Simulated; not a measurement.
Results of RPBE (plane waves, PAW) for HgS (P3₂21, No. 154).

Run with plane-wave cutoff 520 eV, 12×12×4 k mesh (along the axes of the cell as run), Fermi–Dirac smearing 0.01 eV, scalar-relativistic PAW data made under PBE.

Properties against volume:

Shape and atoms are relaxed at each volume.

```tsv
V (Å³/atom)	P (GPa)	direct gap at Γ (eV)	c (Å)	a (Å)
44.417	0.04	2.439	10.057	5.532
45.343	0.02	2.454	10.052	5.590
46.268	0.00	2.464	10.060	5.645
47.193	-0.01	2.478	10.050	5.704
48.119	-0.02	2.493	10.032	5.765
```

A straight line through the gaps at Γ against ln V gives a volume deformation potential dE_g(Γ)/d ln V of 0.7 eV: the gap at Γ narrows under compression.

Note: the relaxed cell has nearly twice the volume of the published one. RPBE lacks dispersion, and the helical Hg–S chains of cinnabar drift apart until they are barely bound. The gaps and the deformation potential are those of these nearly separate chains, not of cinnabar at its published volume.

Spin–orbit coupling is not included.
